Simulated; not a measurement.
Geometry (Å), basis def2-TZVPD:
```xyz
13

C      0.00314     0.00322     0.46467
C      0.00177     1.41419    -0.05950
H     -0.00581     1.46686    -1.19525
H     -0.87855     1.98318     0.26909
H      0.88819     1.98046     0.25717
C      1.22364    -0.70949    -0.05303
H      1.26834    -0.74771    -1.18851
H      2.15787    -0.22632     0.26389
H      1.27222    -1.75501     0.28047
C     -1.22641    -0.70573    -0.03651
H     -1.28655    -0.74378    -1.17128
H     -1.27370    -1.75110     0.29764
H     -2.15480    -0.21970     0.29298
```

Output of a run of the program:

```
WARN dft: RAYON_NUM_THREADS=4 ignored (pool sized by the plan → 4); use --threads N
Functional definition: B97M-V
integrals: 0.13 GiB planned
1155 factors; their error is unknown
mean field: 1.30 GiB planned
mean field evaluation 1: about -4286.2417 eV, gradient 5.7e1 eV
mean field evaluation 2: about -4219.5211 eV, gradient 1.5e2 eV
mean field evaluation 4: about -4294.3662 eV, gradient 1.8e1 eV
mean field evaluation 8: about -4295.2742 eV, gradient 3.1e-1 eV
mean field evaluation 16: about -4295.2183 eV, gradient 6.1e-4 eV
mean field -4295.21828230 eV, -157.8463604711 hartree, gradient 3.0e-5 eV, S^2 0.000000; 0 other end points of the search recorded, 0 dependent functions left out
the calculation of the forces begins
reference -4295.21836406 eV, -157.8463634755 hartree; 17, 17 occupied and 212, 212 virtual orbitals, 1155 factors
Total energy: -4295.21836406 eV, -157.8463634755 hartree
Atom 0 at     0.003139     0.003220     0.464668 Å, force    -0.002598    -0.002773    -0.394559 eV/Å
Atom 1 at     0.001771     1.414190    -0.059495 Å, force     0.000886    -0.021055     0.139812 eV/Å
Atom 2 at    -0.005808     1.466855    -1.195248 Å, force     0.000638    -0.083547     0.074427 eV/Å
Atom 3 at    -0.878553     1.983175     0.269089 Å, force     0.130231    -0.083387    -0.041284 eV/Å
Atom 4 at     0.888191     1.980462     0.257174 Å, force    -0.131031    -0.083033    -0.039576 eV/Å
Atom 5 at     1.223635    -0.709493    -0.053032 Å, force    -0.018280     0.012105     0.139639 eV/Å
Atom 6 at     1.268345    -0.747708    -1.188507 Å, force    -0.072609     0.042871     0.074168 eV/Å
Atom 7 at     2.157867    -0.226322     0.263891 Å, force    -0.137436    -0.071734    -0.039569 eV/Å
Atom 8 at     1.272216    -1.755008     0.280467 Å, force    -0.006513     0.154246    -0.042019 eV/Å
Atom 9 at    -1.226413    -0.705730    -0.036508 Å, force     0.020020     0.011972     0.139454 eV/Å
Atom 10 at    -1.286550    -0.743784    -1.171277 Å, force     0.073491     0.042200     0.073063 eV/Å
Atom 11 at    -1.273703    -1.751097     0.297637 Å, force     0.006474     0.154309    -0.042150 eV/Å
Atom 12 at    -2.154796    -0.219697     0.292976 Å, force     0.136727    -0.072173    -0.041406 eV/Å
Dipole moment:     0.000350     0.000318     0.048023 e Å
```

**Question.** Write an input that produces this run.

**Answer.** This is not unique; one that fits is 
Input:
```yaml
crystal:
  periodic: [false, false, false]
  atoms:
    - {symbol: C, position_ang: [0.00313871, 0.00322016, 0.46466816]}
    - {symbol: C, position_ang: [0.00177110, 1.41418985, -0.05949539]}
    - {symbol: H, position_ang: [-0.00580762, 1.46685517, -1.19524775]}
    - {symbol: H, position_ang: [-0.87855294, 1.98317546, 0.26908926]}
    - {symbol: H, position_ang: [0.88819067, 1.98046155, 0.25717418]}
    - {symbol: C, position_ang: [1.22363514, -0.70949310, -0.05303159]}
    - {symbol: H, position_ang: [1.26834455, -0.74770811, -1.18850734]}
    - {symbol: H, position_ang: [2.15786680, -0.22632205, 0.26389091]}
    - {symbol: H, position_ang: [1.27221630, -1.75500801, 0.28046707]}
    - {symbol: C, position_ang: [-1.22641294, -0.70572957, -0.03650824]}
    - {symbol: H, position_ang: [-1.28655024, -0.74378352, -1.17127689]}
    - {symbol: H, position_ang: [-1.27370326, -1.75109721, 0.29763699]}
    - {symbol: H, position_ang: [-2.15479637, -0.21969735, 0.29297591]}
basis:
  gaussian:
    orbitals: def2-TZVPD
hamiltonian:
  xc: {name: B97M-V}
total_charge: -1
output: {forces: true}
```
